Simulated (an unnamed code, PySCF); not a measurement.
Gas-phase reaction (SMILES): CC(N)=O + 2 C (CH4) -> C=O (CH2O) + CC (C2H6) + CN (CH5N) [methanamine]; bond separation energy.

Structures are relaxed separately at B3LYP-D3(BJ)/def2-TZVP in the unnamed code, one conformer each, not searched for the lowest. Cores are frozen in the correlated levels unless marked. Spin-orbit coupling is left out. Non-relativistic. CBS marks a two-point X^-3 extrapolation of the correlation energy; Hartree-Fock from the larger set. [CCSD(T)-MP2]/basis is that difference in the basis named. Thermal terms are rigid-rotor harmonic-oscillator values from B3LYP-D3(BJ) frequencies (PySCF) at 298.15 K and 1 atm. 1 Eh = 627.5095 kcal/mol.

```csv
species,"E, RI-MP2/CBS(cc-pVTZ,cc-pVQZ)+[CCSD(T)-MP2]/cc-pVTZ (unnamed code) (Eh)","E, wB97M-V/def2-TZVPD (unnamed code) (Eh)",H - E (Eh)
CC(N)=O,-209.00003,-209.22221,0.07937
C (CH4),-40.46125,-40.49098,0.04840
C=O (CH2O),-114.39194,-114.50869,0.03033
CC (C2H6),-79.71807,-79.79204,0.07887
CN (CH5N),-95.75026,-95.83871,0.06816
```

**Question.** Work out ΔE and ΔH at 298.15 K at the first level, then ΔH at the second.

**Answer.** 
1. ΔE = [(-114.39194) + (-79.71807) + (-95.75026)] - [(-209.00003) + 2×(-40.46125)] = 0.06226 Eh = 39.1 kcal/mol at RI-MP2/CBS(cc-pVTZ,cc-pVQZ)+[CCSD(T)-MP2]/cc-pVTZ.
2. The terms H - E add up to 0.00119 Eh, so ΔH = (0.06226 + (0.00119))×627.5095 = 39.8 kcal/mol.
3. At wB97M-V/def2-TZVPD the same steps give ΔE = 40.6 and ΔH = 41.4 kcal/mol, a shift of +1.6 from the first level.
4. Tabulated enthalpies of formation (CC(N)=O -57.0 kcal/mol, G2/97 table; C (CH4) -17.8 kcal/mol, ATcT 1.112; C=O (CH2O) -26.1 kcal/mol, ATcT 1.112; CC (C2H6) -20.0 kcal/mol, ATcT 1.112; CN (CH5N) -5.0 kcal/mol, ATcT 1.112) give ΔH = 41.5, so the errors are -1.7 and -0.1 kcal/mol; the tables hold anharmonic motion, scalar relativity, and any other conformers, which both levels lack, and core correlation, which the frozen-core level lacks. G2/97 and CRC values are older and not checked against later work.
